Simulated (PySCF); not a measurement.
Structure elucidation problem

Molecular formula: C₅H₁₀. Simulated spectra:

¹H NMR (400 MHz, computed): δ 1.45 (s, 10H).

¹³C{¹H} NMR (computed): δ 28.0 (CH2, 5C).

Method: geometry: PBE0-D3(BJ)/def2-SVP, NMR shieldings at PBE0/pcSseg-1/GIAO, J couplings at B3LYP/pcJ-1 (without the spin–dipole term), in PySCF (non-relativistic, equivalent nuclei averaged, a single conformation, gas phase).

Referencing at the same level of theory: ¹H, ¹³C vs TMS.

Question: Choose the structure that fits.
A. C1CCCC1
B. C/C=C/CC
C. C=C(C)CC
D. C[C@@H]1C[C@@H]1C
E. C=CCCC

Answer: A. 

Rings plus π bonds: 1 (1 ring in the answer). 1 carbon signal for 5 carbons: some carbons are equivalent by symmetry or fast rotation. Carbon types of the structure: 5 × CH2, which accounts for all hydrogens. δC 28.0: sp3 CH2 in a ring; a saturated carbon with 2 carbon neighbours and no heteroatom attached. δH 1.45: hydrogen on an sp3 CH2 in a ring; far from electronegative atoms and π systems.

The others: C[C@@H]1C[C@@H]1C would give 3 carbon signals, not 1; C=CCCC would give 5 carbon signals, not 1; C/C=C/CC would give 5 carbon signals, not 1; C=C(C)CC would give 5 carbon signals, not 1.

Shifts are as computed. Against solution values, carbons near 30 ppm lie about +2 ppm off and those near 130 ppm about +5 ppm. Of 1211 compounds with measured shifts, 218 miss one by over three times the rms of a fit or turn the order of signals round; such compounds aren't used in these exercises.

Wall times with 15 atoms in the input: PBE0/pcSseg-1 NMR shielding (5 runs), 6.5 to 15 s each; B3LYP/pcJ-1 indirect spin-spin coupling, 16 s. They ran on one thread of AMD EPYC 9R14 or Intel Xeon Platinum 8488C (where recorded). The times give a sense of scale, and aren't a controlled comparison. Some hosts were shared with other jobs.
